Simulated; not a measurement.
1T (CdI2-type) VS2

These are r²SCAN-D4 (plane waves, PAW) values and carry that method's errors.

Settings: plane-wave cutoff 560 eV, 18×18×10 k mesh (along the axes of the cell as run), Fermi–Dirac smearing 0.05 eV, spin-polarised start, scalar-relativistic PAW data made under PBE.

Cell: relaxed at this level.

```
Item                                Result
---------------------------  -------------
equilibrium volume per atom  17.72 Å³/atom
bulk modulus B0                   31.1 GPa
band gap                              none
```

Note: the magnetic order was assumed, not searched for or taken from measurement; the relaxation could not lower the start's symmetry, so the cell can be a saddle point above a distorted one; the bulk modulus comes from volumes at which shape and atoms were relaxed.

Static lattice: no zero-point or thermal effects.

It cost around 50 core-minutes (rough) of CPU time.
